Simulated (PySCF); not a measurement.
**What binds to ammonia, and how strongly**

Gas-phase complexes of ammonia, each in one structure from a short search with a few starts, optimised by PBE0-D3(BJ)/def2-SVPD or PBE0-D3(BJ)/def2-TZVPD; other ways of binding may lie lower. Energies in kcal/mol, wB97M-D3(BJ)/def2-TZVPD, counterpoise-corrected (PySCF): interaction is complex less parts frozen as they stand in it, binding adds what it costs to deform them. Contacts are written partner···ammonia; electrostatic, Pauli and orbital are terms of the uncorrected same energy, whose rest is dispersion or correlation.

2 other partners are left out, for which the search missed the form known or expected to bind best.

Frequency runs check only 4 of the 6 structures; an imaginary mode is left, so that the point isn't a minimum, in the complex with arsenic trifluoride (31i cm⁻¹), the complex with carbon monoxide (27i cm⁻¹). 1 further partner within 0.25 kcal/mol of a listed one is not ranked.

Q: Order these partners of ammonia by binding energy, strongest first: silanol, arsenic trifluoride, Be2+, dimethyl ether, carbon monoxide, methane.

A: Be2+ (-170.5), silanol (-8.5), arsenic trifluoride (-7.8), dimethyl ether (-3.2), carbon monoxide (-1.0), methane (-0.7).
```json
{"partner": "Be2+", "contact": "Be···N", "distance (Å)": "1.61", "binding": "-170.5", "interaction": "-171.4", "electrostatic": "-109.2", "Pauli": "47.6", "orbital": "-108.5"}
{"partner": "silanol", "contact": "H···N", "distance (Å)": "1.81", "binding": "-8.5", "interaction": "-9.2", "electrostatic": "-16.8", "Pauli": "16.8", "orbital": "-8.4"}
{"partner": "arsenic trifluoride", "contact": "As···N", "distance (Å)": "2.52", "binding": "-7.8", "interaction": "-9.9", "electrostatic": "-34.2", "Pauli": "41.9", "orbital": "-16.2"}
{"partner": "dimethyl ether", "contact": "O···H", "distance (Å)": "2.10", "binding": "-3.2", "interaction": "-3.1", "electrostatic": "-5.2", "Pauli": "5.2", "orbital": "-1.9"}
{"partner": "carbon monoxide", "contact": "C···H", "distance (Å)": "2.82", "binding": "-1.0", "interaction": "-1.0", "electrostatic": "-1.3", "Pauli": "1.2", "orbital": "-0.4"}
{"partner": "methane", "contact": "H···N", "distance (Å)": "2.70", "binding": "-0.7", "interaction": "-0.8", "electrostatic": "-1.2", "Pauli": "1.3", "orbital": "-0.6"}
```

Multiply charged ions in the gas phase bind far more strongly than in solution.

Time and hardware: 11 timed runs behind this (inputs of 5 to 13 atoms) took 3.6 s to 8.2 min of wall time each (median 50 s), on one thread of various AMD EPYC, Arm Neoverse and Intel Xeon processors. The hosts were shared with other jobs.
